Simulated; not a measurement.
**Redistribution: C4H4F2 + C2H5F → C4H5F + C2H4F2**

Gas-phase species: C4H4F2 `FC1C=CC1F`, singlet; C2H5F `CCF`, singlet; C4H5F `FC1C=CC1`, singlet; C2H4F2 (1,1-difluoroethane) `CC(F)F`, singlet. The partners trade F for H; both sit on C, so the bond types are kept.

Shapes, held fixed at every level: PBE0-D4/def2-TZVP. Programs: an electronic-structure code. The zero-point and thermal change to 298 K, harmonic and unscaled (PBE0-D4/def2-TZVP), is -0.6 kJ/mol.

**Question.** Estimate ΔH(298 K) of this reaction.

**Answer.** The highest level, CCSD(T)/CBS estimate, gives ΔH(298 K) = -32.9 kJ/mol; the levels span -37.4 to -31.8. The column of differences is taken from that level and isn't an error. No measured value is set beside it here. The CBS estimate extrapolates MP2 from def2-TZVPP and def2-QZVPP and adds CCSD(T) − MP2 in the triple-zeta set, cores frozen.

```
                level                    kind  ΔH(298 K) (kJ/mol)  less CCSD(T)/CBS estimate
          HF/def2-SVP            Hartree–Fock               -37.4                       -4.5
    PBE-D4/def2-TZVPP                     GGA               -31.8                       +1.1
r2SCAN0-D4/def2-TZVPP           global hybrid               -35.8                       -2.9
   wB97M-V/def2-TZVPP  range-separated hybrid               -33.4                       -0.5
   wB97X-V/def2-TZVPP  range-separated hybrid               -32.4                       +0.5
       MP2/def2-TZVPP     perturbation theory               -35.7                       -2.8
      CCSD/def2-TZVPP   coupled cluster or CI               -33.7                       -0.8
 CCSD(T)/CBS estimate   coupled cluster or CI               -32.9                        0.0
```

Timing: 32 timed runs behind this (inputs of 8 to 10 atoms) took 0.85 s to 3.6 min of wall time each (median 7 s), on 2 to 4 threads of Intel Xeon Platinum 8488C (where recorded). Among them: PBE-D4/def2-TZVPP single point (4 runs), 1.6 to 3.7 s each; CCSD(T)/def2-SVP single point (4 runs), 0.85 to 6.5 s each; MP2/def2-QZVPP single point (4 runs), 10 to 34 s each; PBE0-D4/def2-TZVP vibrational analysis (4 runs), 30 s to 3.6 min each. The times give a sense of scale, and aren't a controlled comparison. Some hosts were shared, and the program was a development build.
